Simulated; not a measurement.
**How the width of the whole s-p valence band of zinc-blende InP moves with the method**

No measured width is given here.

```csv
level (code),value (eV),cell (Å³/atom)
LDA,11.53,25.27
BLYP,11.50,25.27
PBE,11.49,25.27
RPBE,11.46,25.27
PBE-D4,?,25.56
PBEsol-D3(BJ),11.68,24.69
r²SCAN-D4,11.90,25.51
r²SCAN+rVV10,11.92,25.49
dielectric-dependent PBE hybrid,11.99,25.27
HSE06,?,25.27
r²SCANh,?,25.57
Hartree–Fock,?,25.27
```

Question: Complete the blanks.

Answer: 
- PBE-D4, value (eV): 11.41
- HSE06, value (eV): 12.71
- r²SCANh, value (eV): 12.35
- Hartree–Fock, value (eV): 16.38

Widths are read from band energies on the run's k points.  The dielectric-dependent PBE hybrid took an exact-exchange fraction of 0.091 (1/ε∞ as computed). Values are at the measured cell; PBE-D4 at the level's own relaxed cell; PBEsol-D3(BJ) at the level's own equilibrium cell; r²SCAN-D4 at the level's own relaxed cell; r²SCAN+rVV10 at the level's own equilibrium cell; r²SCANh at the level's own relaxed cell. Cutoffs and k meshes differ between the levels. The program's density-functional and Hartree–Fock values are scalar-relativistic unless marked +SOC, with PAW data made under PBE.
